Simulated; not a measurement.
## Appearance energy of a fragment ion: C2H3O2 → [CO2]+ + CH3 + e⁻

Species: C2H3O2 `CO[C]=O`, doublet; [CO2]+ `O=C=[O+]`, doublet; CH3 (methyl radical) `[CH3]`, doublet. 

Shapes, held fixed at every level: PBE0-D4/def2-TZVP. Flexible molecules stand in one conformer, not always the lowest. Programs: an electronic-structure code. Electronic energies: no zero-point or thermal term.

Estimate ΔE of this reaction.

B2PLYP/def2-TZVPP gives ΔE = +13.02 eV; the levels span +11.27 to +13.87. The median of the levels is +13.00. No measured value is set beside it here. Spin contamination: [CO2]+ (⟨S²⟩ up to 0.97). Open shells run unrestricted unless RO is named. The onset seen in experiment also holds zero-point changes and kinetic shifts. Core time is wall time times threads, on shared x86 and Arm servers, and rough.

```
               level           kind  ΔE (eV) core time (sum over the molecules)
         HF/def2-SVP   Hartree–Fock   +11.49                                  –
       HF/def2-TZVPP   Hartree–Fock   +11.27                                  –
    SPW92/def2-TZVPP            LDA   +13.87                              5.6 s
   PBE-D4/def2-TZVPP            GGA   +12.98                               12 s
r2SCAN-D4/def2-TZVPP       meta-GGA   +12.85                               27 s
 B3LYP-D4/def2-TZVPP  global hybrid   +13.05                               17 s
  PBE0-D4/def2-TZVPP  global hybrid   +13.08                               14 s
   B2PLYP/def2-TZVPP  double hybrid   +13.02                               21 s
```

Cost: 27 timed runs behind this (inputs of 3 to 7 atoms) took 0.25 s to 4.3 min of wall time each (median 1.1 s), on 2 threads of AMD EPYC 7R13 (where recorded). Of these: PBE0-D4/def2-TZVPP single point (3 runs), 0.35 to 6 s each; PBE0-D4/def2-TZVP vibrational analysis (3 runs), 3.1 s to 2.5 min each. This isn't a like-for-like benchmark. Some hosts were shared, and the program was a development build.
